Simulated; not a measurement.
A set of related cells and their volume per atom.

Cell A: NaCaH3 (cubic perovskite, Pm-3m), 5 atoms in the cell; this is a structure built by hand that this text hasn't matched to a measured one, k-point mesh 8×8×8 on the run's own vectors.
```
CaNaH3
1.0
    4.36033     0.00000     0.00000
    0.00000     4.36033     0.00000
    0.00000     0.00000     4.36033
Na Ca H
1 1 3
Direct
  0.00000   0.00000   0.00000
  0.50000   0.50000   0.50000
  0.50000   0.50000   0.00000
  0.50000   0.00000   0.50000
  0.00000   0.50000   0.50000
```

Cell B: NaCaH3 (Pnma), 20 atoms in the cell; this is a structure built by hand that this text hasn't matched to a measured one, k-point mesh 6×6×4 on the run's own vectors.
```
CaNaH3
1.0
    0.00000     0.00000     5.89142
    6.01638     0.00000     0.00000
    0.00000     8.48629     0.00000
Na Ca H
4 4 12
Direct
  0.00234   0.03471   0.25000
  0.99766   0.96529   0.75000
  0.50234   0.46529   0.75000
  0.49766   0.53471   0.25000
  0.00000   0.50000   0.50000
  0.50000   0.00000   0.50000
  0.50000   0.00000   0.00000
  0.00000   0.50000   0.00000
  0.17952   0.81699   0.06442
  0.82048   0.18301   0.93558
  0.67952   0.68301   0.93558
  0.32048   0.31699   0.06442
  0.32048   0.31699   0.43558
  0.67952   0.68301   0.56442
  0.82048   0.18301   0.56442
  0.17952   0.81699   0.43558
  0.62351   0.92018   0.25000
  0.37649   0.07982   0.75000
  0.12351   0.57982   0.75000
  0.87649   0.42018   0.25000
```

Computed with an electronic-structure code (plane waves, PAW), the program's default PAW set. Each column's cells are at rest at that level. No structure search was made; lower ones may exist. Larger cells are relaxed from a start prepared with the learned potential CHGNet, on a coarser mesh till forces fall under 0.03 eV/Å, which some starts already meet. The meshes named are those of the closing points.

Values (Å³):

```
cell    PBE
----  -----
A     16.58
B     15.04
```

With PBE the value of A exceeds that of B by 1.54 Å³.

The program is an electronic-structure code.
